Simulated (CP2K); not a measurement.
**PBE0/TZV2P-MOLOPT-PBE0-GTH (core potential) run of BH3O2 (SMILES OBO)**

What is the vertical ionisation energy of BH3O2 at PBE0/TZV2P-MOLOPT-PBE0-GTH (core potential)? 

The results are computed with CP2K 2026.2.

**1. The system as given**

BH3O2 has 6 atoms, charge 0, and is taken as a singlet. As SMILES, `OBO`. The shape is that of a PBE0-D4/def2-TZVP optimisation. This is one conformer, not always the lowest.

Bond lengths: O1–B2 1.356 Å, B2–O3 1.356 Å, O1–H4 0.958 Å, B2–H5 1.204 Å, O3–H6 0.958 Å. Angles: O1–B2–O3 116.8°, O1–B2–H5 121.6°, O3–B2–H5 121.6°, B2–O1–H4 112.7°, B2–O3–H6 112.7°.

**2. A single-point energy at PBE0/TZV2P-MOLOPT-PBE0-GTH (core potential)**

gas.inp reads:

```
&GLOBAL
  PROJECT gas
  RUN_TYPE ENERGY
  PRINT_LEVEL MEDIUM
&END GLOBAL

&FORCE_EVAL
  METHOD QS
  &DFT
    BASIS_SET_FILE_NAME BASIS_MOLOPT_UZH
    BASIS_SET_FILE_NAME BASIS_ADMM_UZH
    POTENTIAL_FILE_NAME POTENTIAL_UZH
    &QS
      METHOD GPW
      EPS_DEFAULT 1.0E-10
    &END QS
    &MGRID
      CUTOFF 400
      REL_CUTOFF 50
      NGRIDS 4
    &END MGRID
    ! no periodic images
    &POISSON
      PERIODIC NONE
      POISSON_SOLVER MULTIPOLE
    &END POISSON
    ! self-consistent field
    &SCF
      SCF_GUESS ATOMIC
      EPS_SCF 1.0E-06
      MAX_SCF 50
      &OT
        MINIMIZER DIIS
        PRECONDITIONER FULL_SINGLE_INVERSE
      &END OT
      &OUTER_SCF
        EPS_SCF 1.0E-06
        MAX_SCF 5
      &END OUTER_SCF
    &END SCF
    &XC
      &XC_FUNCTIONAL
        &PBE
          SCALE_X 0.75
          SCALE_C 1.0
        &END PBE
      &END XC_FUNCTIONAL
      ! exact exchange
      &HF
        FRACTION 0.25
        &SCREENING
          EPS_SCHWARZ 1.0E-09
        &END SCREENING
        &MEMORY
          MAX_MEMORY 1050
        &END MEMORY
      &END HF
    &END XC
    &AUXILIARY_DENSITY_MATRIX_METHOD
      ADMM_TYPE ADMMS
      EXCH_CORRECTION_FUNC PBEX
    &END AUXILIARY_DENSITY_MATRIX_METHOD
    ! extra output
    &PRINT
      &MOMENTS
        PERIODIC F
        REFERENCE COM
        MAX_MOMENT 1
      &END MOMENTS
      &MO_CUBES
        NLUMO 5
        NHOMO -1
        WRITE_CUBE F
      &END MO_CUBES
      &HIRSHFELD OFF
      &END HIRSHFELD
    &END PRINT
  &END DFT
  &SUBSYS
    &CELL
      ABC 9.9 8.1 9.4
      PERIODIC NONE
    &END CELL
    &COORD
      UNIT bohr
      O     -2.2226959    -0.9911614    -0.4758330
      B      0.0935414     0.0531013    -0.1377610
      O      1.0971750    -0.1016673     2.2157039
      H     -2.8245736    -0.8191963    -2.1743189
      H      1.2052673     1.0688291    -1.8445617
      H      2.7310322     0.6691520     2.3296544
    &END COORD
    &TOPOLOGY
      &CENTER_COORDINATES
      &END CENTER_COORDINATES
    &END TOPOLOGY
    &KIND O
      BASIS_SET ORB TZV2P-MOLOPT-PBE0-GTH-q6
      BASIS_SET AUX_FIT admm-tzp-q6
      POTENTIAL GTH-PBE0-q6
    &END KIND
    &KIND B
      BASIS_SET ORB TZV2P-MOLOPT-PBE0-GTH-q3
      BASIS_SET AUX_FIT admm-tzp-q3
      POTENTIAL GTH-PBE0-q3
    &END KIND
    &KIND H
      BASIS_SET ORB TZV2P-MOLOPT-PBE0-GTH-q1
      BASIS_SET AUX_FIT admm-tzp-q1
      POTENTIAL GTH-PBE0-q1
    &END KIND
  &END SUBSYS
&END FORCE_EVAL
```

On the command line:

```sh
OMP_NUM_THREADS=1 cp2k.psmp -i gas.inp > gas.out 2>&1
```

Output:

```text
CP2K| version string:                                       CP2K version 2026.2
 CP2K| Input file name                                                   gas.inp

 GLOBAL| Basis set file name                                    BASIS_MOLOPT_UZH
 GLOBAL| Potential file name                                       POTENTIAL_UZH
 GLOBAL| Coordinate file name                                      __STD_INPUT__
 GLOBAL| Method name                                                        CP2K
 GLOBAL| Project name                                                        gas
 GLOBAL| Run type                                                         ENERGY
 GLOBAL| FFT library                                                       FFTW3
 GLOBAL| Diagonalization library                                       ScaLAPACK
 GLOBAL| Global print level                                               MEDIUM
 GLOBAL| Total number of message passing processes                             1
 GLOBAL| Number of threads for this process                                    1
 GLOBAL| CPU model name                     Intel(R) Xeon(R) Processor @ 2.70GHz

 CELL| Volume [angstrom^3]:                                           753.786000
 CELL| Vector a [angstrom]:       9.900     0.000     0.000   |a| =     9.900000
 CELL| Vector b [angstrom]:       0.000     8.100     0.000   |b| =     8.100000
 CELL| Vector c [angstrom]:       0.000     0.000     9.400   |c| =     9.400000
 CELL| Angle (b,c), alpha [degree]:                                    90.000000
 CELL| Angle (a,c), beta  [degree]:                                    90.000000
 CELL| Angle (a,b), gamma [degree]:                                    90.000000
 CELL| Numerically orthorhombic:                                             YES
 CELL| Periodicity                                                          NONE

 GENERATE|  Preliminary Number of Bonds generated:                             0
 GENERATE|  Achieved consistency in connectivity generation.

 PW_GRID| Information for grid number                                          1
 PW_GRID| Cutoff [a.u.]                                                     32.5
 PW_GRID| spherical cutoff:                                                   NO
 PW_GRID|   Bounds   1              0      49                Points:          50
 PW_GRID|   Bounds   2              0      49                Points:          50
 PW_GRID|   Bounds   3              0      49                Points:          50
 PW_GRID| Volume element (a.u.^3)  0.4069E-01     Volume (a.u.^3)      5086.8001
 PW_GRID| Grid span                                                    HALFSPACE

 DFT| Spin restricted Kohn-Sham (RKS) calculation                            RKS
 DFT| Multiplicity                                                             1
 DFT| Number of spin states                                                    1
 DFT| Charge                                                                   0
 DFT| Self-interaction correction (SIC)                                       NO
 DFT| Cutoffs: density                                              1.000000E-10
 DFT|          gradient                                             1.000000E-10
 DFT|          tau                                                  1.000000E-10
 DFT|          cutoff_smoothing_range                               0.000000E+00
 DFT| XC density smoothing                                                  NONE
 DFT| XC derivatives                                                          PW

 FUNCTIONAL| PBE:

 QS| Method:                                                                 GPW
 QS| Density plane wave grid type                        NON-SPHERICAL FULLSPACE
 QS| Number of grid levels:                                                    4
 QS| Density cutoff [a.u.]:                                                200.0
 QS| Multi grid cutoff [a.u.]: 1) grid level                               200.0
 QS|                           2) grid level                                66.7
 QS|                           3) grid level                                22.2
 QS|                           4) grid level                                 7.4
 QS| Grid level progression factor:                                          3.0
 QS| Relative density cutoff [a.u.]:                                        25.0
 QS| Interaction thresholds: eps_pgf_orb:                                1.0E-05
 QS|                         eps_filter_matrix:                          0.0E+00
 QS|                         eps_core_charge:                            1.0E-12
 QS|                         eps_rho_gspace:                             1.0E-10
 QS|                         eps_rho_rspace:                             1.0E-10
 QS|                         eps_gvg_rspace:                             1.0E-05
 QS|                         eps_ppl:                                    1.0E-02
 QS|                         eps_ppnl:                                   1.0E-07

 ADMM| Specific ADMM type specified                                        ADMMS
 ADMM| Density matrix purification method                                   NONE
 ADMM| Orbital projection with charge constrain
 ADMM| Use Merlot (2014) scaling model
 ADMM| eps_filter                                                0.000000000
 ADMM| Exchange functional in correction term                               PBEX

 ATOMIC KIND INFORMATION

  1. Atomic kind: O                                     Number of atoms:       2

     Orbital Basis Set                                  TZV2P-MOLOPT-PBE0-GTH-q6

[... 192 lines left out ...]
  Step     Update method      Time    Convergence         Total energy    Change
[... 1 line left out ...]
  Decoupling Energy:                                               0.0004517680
[... 2 lines left out ...]
  Decoupling Energy:                                               0.0019405388
[... 1 line left out ...]
  Decoupling Energy:                                               0.0009958664
[... 1 line left out ...]
  Decoupling Energy:                                               0.0000446378
[... 1 line left out ...]
  Decoupling Energy:                                               0.0003533356
[... 1 line left out ...]
  Decoupling Energy:                                               0.0003679197
[... 1 line left out ...]
  Decoupling Energy:                                               0.0002492668
[... 1 line left out ...]
  Decoupling Energy:                                               0.0002473286
[... 1 line left out ...]
  Decoupling Energy:                                               0.0002805180
[... 1 line left out ...]
  Decoupling Energy:                                               0.0002676321
[... 1 line left out ...]
  Decoupling Energy:                                               0.0002660506
[... 1 line left out ...]
  Decoupling Energy:                                               0.0002666850
[... 1 line left out ...]
  Decoupling Energy:                                               0.0002658339
[... 1 line left out ...]
  Decoupling Energy:                                               0.0002656587
    14 OT DIIS     0.80E-01    4.6     0.00020654       -36.7216334269 -5.88E-06
  Decoupling Energy:                                               0.0002650122
    15 OT DIIS     0.80E-01    4.7     0.00008950       -36.7216378678 -4.44E-06
  Decoupling Energy:                                               0.0002651557
    16 OT DIIS     0.80E-01    4.3     0.00005766       -36.7216389485 -1.08E-06
  Decoupling Energy:                                               0.0002650925
    17 OT DIIS     0.80E-01    4.4     0.00004794       -36.7216392527 -3.04E-07
  Decoupling Energy:                                               0.0002650956
    18 OT DIIS     0.80E-01    4.6     0.00002586       -36.7216394433 -1.91E-07
  Decoupling Energy:                                               0.0002652461
    19 OT DIIS     0.80E-01    4.7     0.00001303       -36.7216395015 -5.81E-08
  Decoupling Energy:                                               0.0002652279
    20 OT DIIS     0.80E-01    4.5     0.00000728       -36.7216395219 -2.05E-08
  Decoupling Energy:                                               0.0002652360
    21 OT DIIS     0.80E-01    4.3     0.00000485       -36.7216395283 -6.31E-09
  Decoupling Energy:                                               0.0002652327
    22 OT DIIS     0.80E-01    5.3     0.00000335       -36.7216395303 -2.03E-09
  Decoupling Energy:                                               0.0002652294
    23 OT DIIS     0.80E-01    4.8     0.00000207       -36.7216395311 -7.63E-10
  Decoupling Energy:                                               0.0002652207
    24 OT DIIS     0.80E-01    4.5     0.00000129       -36.7216395314 -3.83E-10
  Decoupling Energy:                                               0.0002652207
    25 OT DIIS     0.80E-01    4.7     0.00000098       -36.7216395316 -1.50E-10

  *** SCF run converged in    25 steps ***

  Electronic density on regular grids:        -17.9999999992        0.0000000008
  Core density on regular grids:               17.9999999990       -0.0000000010
  Total charge density on r-space grids:       -0.0000000002
  Total charge density g-space grids:          -0.0000000002

  Overlap energy of the core charge distribution:               0.00000132470095
  Self energy of the core charge distribution:                -92.87762280907937
  Core Hamiltonian energy:                                     27.30605288706105
  Hartree energy:                                              38.02716080162153
  Exchange-correlation energy:                                 -7.05201776426580
  Hartree-Fock Exchange energy:                                -2.12521397162570

  Total energy:                                               -36.72163953158734

  outer SCF iter =    1 RMS gradient =   0.98E-06 energy =        -36.7216395316
  outer SCF loop converged in   1 iterations or   25 steps

 !-----------------------------------------------------------------------------!
                     Mulliken Population Analysis

 #  Atom  Element  Kind  Atomic population                           Net charge
       1     O        1          6.226440                             -0.226440
       2     B        2          2.748612                              0.251388
       3     O        1          6.226300                             -0.226300
       4     H        3          0.865131                              0.134869
       5     H        3          1.068599                             -0.068599
       6     H        3          0.864918                              0.135082
 # Total charge                             18.000000                 -0.000000

 !-----------------------------------------------------------------------------!

 ELECTRIC/MAGNETIC MOMENTS
  Reference Point [Bohr]              9.05453548      7.26580763      9.34174901
  Charges
    Electronic=    -18.00000000    Core=    18.00000000    Total=    -0.00000000
  Dipoles are based on the traditional operator.
  Dipole moment [Debye]
    X=  0.1104969E+01 Y=  0.1018803E+01 Z= -0.1702289E+01  Total=      2.2708377

  Eigenvalues of the occupied subspace spin            1
 ---------------------------------------------
      -1.08215076     -1.05445986     -0.61255762     -0.51331410
      -0.48702511     -0.41261362     -0.40744788     -0.34148928
      -0.33589955
 Fermi Energy [eV] :   -9.140292

  Using OT eigensolver for additional unoccupied orbitals spin            1
  Lowest Eigenvalues of the unoccupied subspace spin            1
 -----------------------------------------------------
 OT| Eigensolver reached convergence in 67 iterations
       0.03129858      0.05058162      0.05477522      0.10790794
       0.16237902

 HOMO - LUMO gap [eV] :    9.991969

 ENERGY| Total FORCE_EVAL ( QS ) energy [hartree]            -36.721639531587336

 MEMORY| Estimated peak process memory [MiB]                                 810

 -------------------------------------------------------------------------------
 ----                             MULTIGRID INFO                            ----
 -------------------------------------------------------------------------------
 count for grid        1:          31852          cutoff [a.u.]          200.00
 count for grid        2:          16103          cutoff [a.u.]           66.67
 count for grid        3:          10671          cutoff [a.u.]           22.22
 count for grid        4:           3018          cutoff [a.u.]            7.41
 total gridlevel count  :          61644

 -------------------------------------------------------------------------------
 -                                                                             -
 -                                T I M I N G                                  -
 -                                                                             -
 -------------------------------------------------------------------------------
 SUBROUTINE                       CALLS  ASD         SELF TIME        TOTAL TIME
                                MAXIMUM       AVERAGE  MAXIMUM  AVERAGE  MAXIMUM
 CP2K                                 1  1.0    0.037    0.037  128.164  128.164
 qs_energies                          1  2.0    0.000    0.000  126.367  126.367
 scf_env_do_scf                       1  3.0    0.000    0.000  124.579  124.579
 scf_env_do_scf_inner_loop           25  4.0    0.005    0.005  117.578  117.578
 qs_ks_update_qs_env                 26  5.0    0.002    0.002  114.509  114.509
 rebuild_ks_matrix                   25  6.0    0.000    0.000  114.500  114.500
 qs_ks_build_kohn_sham_matrix        25  7.0    0.015    0.015  114.499  114.499
 qs_vxc_create                       50  8.0    0.005    0.005   79.635   79.635
 xc_vxc_pw_create                    50  9.0    1.211    1.211   79.630   79.630
 fft_wrap_pw1pw2                    831 10.8    0.055    0.055   69.721   69.721
 fft_wrap_pw1pw2_200                528 12.2    1.558    1.558   67.570   67.570
 xc_pw_derive                       300 11.0    0.017    0.017   47.041   47.041
 xc_rho_set_and_dset_create          50 10.0    1.253    1.253   44.670   44.670
 xc_pw_divergence                    50 10.0    0.013    0.013   32.856   32.856
 fft3d_s                            832 12.8   31.198   31.198   31.257   31.257
 -------------------------------------------------------------------------------

 -------------------------------------------------------------------------------
```

Wall time 2.2 min (1 thread of Intel Xeon at 2.70GHz, shared host); peak memory 0.79 GiB.

[end of part 1 of 2]
